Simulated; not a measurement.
Gas-phase electronic energies from the program, PBE0-D4/def2-TZVP geometries. CBS: MP2 limit from def2 TZ/QZ plus the TZ coupled-cluster correction, frozen cores. This one scheme is used for every species. Triplets are unrestricted, without spin–orbit coupling. Each species was taken in one conformer, which may not be the lowest.

Consider the formal loss of a carbene: `CCC(C)(O)CC` → `[CH2]` (triplet) + `CCC(C)(C)O`.

```tsv
level	ΔE (kJ/mol)
SCS-MP2/def2-TZVPP	436.9
CCSD/def2-TZVPP	412.6
HF/def2-QZVPP	281.0
HF/CBS(def2)	281.0
```

(1) What does CCSD(T)/CBS give? (Estimate.)

Largest T1 diagnostic among the species: 0.011.

Results:

(1) The calculation gave: +435.1 kJ/mol. The listed levels differ from it by 1.8, -22.5, -154.1, -154.1 kJ/mol.

From PBE to PBE0 (25 % exact exchange), in def2-TZVPP and without D4, ΔE moves by −6.6 kJ/mol. In def2-TZVPP, CCSD(T) changes the Hartree–Fock value by +143.5 kJ/mol (the triples alone add +12.0 kJ/mol) and MP2 changes it by +156.8 kJ/mol. The D4 term adds +14.1 kJ/mol with B3LYP and +8.0 kJ/mol with PBE0; it sums over pairs of atoms, weighted by their polarisabilities, and B3LYP, whose exchange is more repulsive, gets the larger term.

CCSD(T)/CBS has its own doubt, a few kJ/mol and more with outer-core shells, so smaller differences from it don't rank the levels.

B3LYP here is the variant with VWN-RPA as its local correlation; programs differ in this.

Wall times of runs on species here (3 to 21 atoms): PBE0-D4/def2-TZVP vibrational analysis, 1.9 s on 2 threads; CCSD(T)/def2-TZVPP single point (3 runs), 1 to 20 s each on 2 threads, plus one NVIDIA H100 GPU for 2 of the runs. The processor was AMD EPYC 7R13. The hosts and some GPUs were shared, so the times are rough. The program was a development build.
